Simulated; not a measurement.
## Surface energy of the (111) face of grey tin (α-Sn) at several levels of theory

No measured value is used here.

```tsv
level (code)	value (J/m²)
LDA	0.84
PBE	0.65
PBEsol	(withheld)
r²SCAN	0.82
```

Task: What belongs in the gaps?

Result: 
- PBEsol, value (J/m²): 0.76

Computed faces are unreconstructed. Each level is taken at its own relaxed cell. The program's density-functional and Hartree–Fock values are scalar-relativistic unless marked +SOC, with PAW data made under PBE.
